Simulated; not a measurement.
`C/C(Cl)=C\O` + H₂ → `C/C=C/O` + HCl at 500 K and 1 bar (hydrogenolysis of a C–Cl bond).

Program: an electronic-structure code. Geometries: PBE0-D4/def2-TZVP. ΔE: electronic, gas phase. CBS: MP2 limit from def2 TZ/QZ plus the TZ coupled-cluster correction, frozen cores. This one scheme is used for every species. Double bonds are as drawn, so ΔE can hold a change between cis and trans. Each species was taken in one conformer, which may not be the lowest.

```tsv
species	CCSD(T)/CBS energy (Eh)	H − E (kJ/mol)	S (J/(mol·K))
`C/C(Cl)=C\O`	-652.09230	240.4	379.6
H₂	-1.17544	41.0	145.5
`C/C=C/O`	-192.91632	258.6	338.3
HCl	-460.38127	32.5	201.9
```

H − E and S are ideal-gas, rigid-rotor, harmonic terms from PBE0-D4/def2-TZVP, for one conformer and one mirror image of each species. For small species the MP2-based limit differs from directly extrapolated CCSD(T) by up to some mEh (0.8 for H₂); such offsets cancel only in part. 1 Eh = 2625.50 kJ/mol, R = 8.31446 J/(mol·K).

Q: By hand: ΔE, ΔH, ΔS and ΔG.

A: ΔE = (-192.91632) + (-460.38127) − (-652.09230) − (-1.17544) = -0.02985 Eh = -78.4 kJ/mol. Δ(H − E) = 258.6 + 32.5 − 240.4 − 41.0 = 9.7, so ΔH = -68.7 kJ/mol. ΔS = 338.3 + 201.9 − 379.6 − 145.5 = 15.1 J/(mol·K). ΔG = -68.7 − 500 × (15.1)/1000 = -76.2 kJ/mol.

Q: By hand: the equilibrium constant, and the temperature at which ΔG would vanish if ΔH and ΔS stayed fixed.

A: log₁₀ K = −ΔG/(RT ln 10) = 8.0. ΔH and −TΔS have one sign here, so there is no such temperature.

ΔH outweighs TΔS. A doubt of 5 kJ/mol in ΔE shifts log₁₀ K by 0.5 here. Other conformers and mirror images would add mixing entropy, several J/(mol·K) or more a flexible species. These are equilibria of isolated gas molecules and say nothing of rates. Largest T1 diagnostic: 0.011 (customary marks: 0.02 for closed shells, 0.045 for open ones).

Wall times of runs on species here (2 to 10 atoms): PBE0-D4/def2-TZVP relaxation (4 runs), 0.15 to 18 s each; PBE0-D4/def2-TZVP vibrational analysis (4 runs), 0.15 s to 2 min each. They ran on 2 to 4 threads of Intel Xeon Platinum 8259CL or Intel Xeon Platinum 8488C (where recorded). Some hosts were shared, so the times are rough. The program was a development build.
